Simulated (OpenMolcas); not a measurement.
# CH4O (methanol) at 3 levels

Aim: a comparison of 3 runs (M06/ANO-S-MB, M06/ANO-S-VDZ, M06/ANO-S-VDZP) of CH4O (methanol). 

Program for the calculation: OpenMolcas 26.06.

## 1. Starting point

The species is CH4O (6 atoms), meant as a singlet with charge 0. SMILES: `CO`. Geometry: relaxed at PBE0-D4/def2-TZVP.

Bond lengths: C1–O2 1.409 Å, C1–H3 1.090 Å, C1–H4 1.097 Å, C1–H5 1.097 Å, O2–H6 0.959 Å. Angles: C1–O2–H6 108.5°, O2–C1–H3 107.0°, O2–C1–H4 112.4°, O2–C1–H5 112.4°, H3–C1–H4 108.1°, H3–C1–H5 108.1°, H4–C1–H5 108.6°.

## 2. A single-point energy at M06/ANO-S-MB (run 1)

Contents of job.input:

```
&GATEWAY
Coord
6
bohr
C     -0.16705179    -0.39192920    -0.52099749
O     -0.31180481     0.59809832     1.94660688
H     -1.63404618    -1.83001078    -0.68200216
H      1.66069132    -1.29181678    -0.90555676
H     -0.51532831     1.04766416    -1.97174024
H      0.96772875     1.86799427     2.13368977
Basis=ANO-S-MB
Group=NoSym
&SEWARD
&SCF
KSDFT=M06
PrOrbitals=0
```

On the command line:

```sh
export MOLCAS_MEM=1860
pymolcas job.input > job.log
```

The log of the run:

```text
--- Start Module: gateway ---
[...]
--- Stop Module: gateway /rc=_RC_ALL_IS_WELL_ ---
--- Start Module: seward ---
[...]
      Basis functions           14
--- Stop Module: seward /rc=_RC_ALL_IS_WELL_ ---
--- Start Module: scf ---
[...]
       Convergence after   9 Iterations
[...]
::    Total KS-DFT energy                            -115.4461654118
[...]
      Total spin, S                                     0.0000000000
[...]
      Total electronic charge=   18.000000
      Total            charge=   -0.000000
[...]
      Dipole Moment (debye):
      Origin of the operator (angstrom)=   -0.1076    0.0769    0.3874
                   X=  1.2749E+00               Y=  7.3712E-01               Z= -9.7188E-01           Total=  1.7645E+00
      Quadrupole Moment (debye*angstrom):
[...]
--- Stop Module: scf /rc=_RC_ALL_IS_WELL_ ---
[...]
```

Run time: 2.6 s. Hardware: 1 thread of Arm Neoverse V2, shared host; peak memory 0.37 GiB.

## 3. The energy at M06/ANO-S-VDZ (run 2)

Contents of job.input:

```
&GATEWAY
  Coord
  6
  bohr
  C     -0.16705179    -0.39192920    -0.52099749
  O     -0.31180481     0.59809832     1.94660688
  H     -1.63404618    -1.83001078    -0.68200216
  H      1.66069132    -1.29181678    -0.90555676
  H     -0.51532831     1.04766416    -1.97174024
  H      0.96772875     1.86799427     2.13368977
  Basis = ANO-S-VDZ
  Group = NoSym

&SEWARD

&SCF
  KSDFT = M06
  PrOrbitals = 0
```

On the command line:

```sh
export MOLCAS_MEM=1860
pymolcas job.input > job.log
```

The log of the run:

```text
--- Start Module: gateway ---
[...]
--- Stop Module: gateway /rc=_RC_ALL_IS_WELL_ ---
--- Start Module: seward ---
[...]
      Basis functions           26
--- Stop Module: seward /rc=_RC_ALL_IS_WELL_ ---
--- Start Module: scf ---
[...]
       Convergence after  10 Iterations
[...]
::    Total KS-DFT energy                            -115.6277661681
[...]
      Total spin, S                                     0.0000000000
[...]
      Total electronic charge=   18.000000
      Total            charge=   -0.000000
[...]
      Dipole Moment (debye):
      Origin of the operator (angstrom)=   -0.1076    0.0769    0.3874
                   X=  1.4826E+00               Y=  5.8671E-01               Z= -1.7240E+00           Total=  2.3483E+00
      Quadrupole Moment (debye*angstrom):
[...]
--- Stop Module: scf /rc=_RC_ALL_IS_WELL_ ---
[...]
```

It took 3.3 s on 1 thread of Arm Neoverse V2, shared host; peak memory 0.37 GiB.

## 4. The energy at M06/ANO-S-VDZP (run 3)

Contents of job.input:

```
&gateway
 coord
 6
 bohr
 C     -0.16705179    -0.39192920    -0.52099749
 O     -0.31180481     0.59809832     1.94660688
 H     -1.63404618    -1.83001078    -0.68200216
 H      1.66069132    -1.29181678    -0.90555676
 H     -0.51532831     1.04766416    -1.97174024
 H      0.96772875     1.86799427     2.13368977
 basis
 ANO-S-VDZP
 group
 NoSym

&seward

&scf
 ksdft
 M06
 prorbitals
 0
```

On the command line:

```sh
export MOLCAS_MEM=1860
pymolcas job.input > job.log
```

The log of the run:

```text
--- Start Module: gateway ---
[...]
--- Stop Module: gateway /rc=_RC_ALL_IS_WELL_ ---
--- Start Module: seward ---
[...]
      Basis functions           48
--- Stop Module: seward /rc=_RC_ALL_IS_WELL_ ---
[...]
--- Start Module: scf ---
[...]
       Convergence after  11 Iterations
[...]
::    Total KS-DFT energy                            -115.6776050708
[...]
      Total spin, S                                     0.0000000000
[...]
      Total electronic charge=   18.000000
      Total            charge=   -0.000000
[...]
      Dipole Moment (debye):
      Origin of the operator (angstrom)=   -0.1076    0.0769    0.3874
                   X=  1.1334E+00               Y=  4.8447E-01               Z= -1.2392E+00           Total=  1.7478E+00
      Quadrupole Moment (debye*angstrom):
[...]
--- Stop Module: scf /rc=_RC_ALL_IS_WELL_ ---
[...]
```

It took 5.1 s on 1 thread of Arm Neoverse V2, shared host; peak memory 0.38 GiB.

## 5. The series

```tsv
run	level	energy (Eh)	dipole moment (D)	HOMO energy (eV)	LUMO energy (eV)	wall time
1	M06/ANO-S-MB	-115.446165	1.76	-8.91	3.64	2.6 s
2	M06/ANO-S-VDZ	-115.627766	2.35	-8.03	0.09	3.3 s
3	M06/ANO-S-VDZP	-115.677605	1.75	-8.00	0.25	5.1 s
```

## 6. Results

| quantity | value |
| --- | --- |
| run 3: total energy | -115.67761 Eh |
| run 3: dipole moment | 1.75 D |
| run 3: HOMO energy | -8.00 eV |
| run 3: LUMO energy | 0.25 eV |
| run 3: HOMO–LUMO gap | 8.26 eV |

The dipole moment (its size) runs from 1.75 D (M06/ANO-S-VDZP) to 2.35 D (M06/ANO-S-VDZ). The HOMO–LUMO gap runs from 8.11 eV (M06/ANO-S-VDZ) to 12.55 eV (M06/ANO-S-MB). In run 1 the basis is minimal, so the values are rough. All runs together took 11 s, the longest 5.1 s.
